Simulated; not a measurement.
Program: an electronic-structure code.

input.yaml

```yaml
crystal:
  periodic: [false, false, false]
  atoms:
    - { symbol: Al, position_ang: [0.341529, 0.0, -0.03363] }
    - { symbol: H, position_ang: [0.325215, 1.0e-06, 2.697878] }
    - { symbol: Cl, position_ang: [1.72436, 0.0, -1.725505] }
    - { symbol: H, position_ang: [-1.216508, 0.0, -0.477586] }
    - { symbol: F, position_ang: [-0.594396, -1.0e-06, 2.483844] }
magnetization:
  spin_polarized: true
  initial_magnetization: 1
basis:
  gaussian: { orbitals: cc-pVDZ }
hamiltonian:
  xc: revpbe
  dispersion: d4
neb:
  order_check: false
  images: 5
  f_tol: 0.2
  max_iterations: 8
  final_atoms:
    - { symbol: Al, position_ang: [-0.33980595, 0.73713362, -0.04865481] }
    - { symbol: H, position_ang: [0.79855122, -0.27484416, 1.66917809] }
    - { symbol: Cl, position_ang: [1.7087404, -0.26204691, -0.12978748] }
    - { symbol: H, position_ang: [-1.51713523, -0.27402083, -0.52994662] }
    - { symbol: F, position_ang: [-0.07015045, 0.07377828, 1.98421182] }
  initial_path: idpp
  relax_end_points: true
```

Run as:

```bash
$ dft run input.yaml --threads 1 --pin off --max-ram 2048MiB --backend cpu --events-out ev --progress --plain --runs-dir out
```

What does the program answer?

The program refused the input.

```
Error: invalid value for `basis.gaussian`: such a run doesn't read neb.relax_end_points; remove what it names
```

Run time: a run of the revPBE-D4/cc-pVDZ path search behind this (5 atoms in its input) lasted 0.02 s of wall time on one thread of Arm Neoverse V2. The host was shared, so the time is rough. The program was a development build.
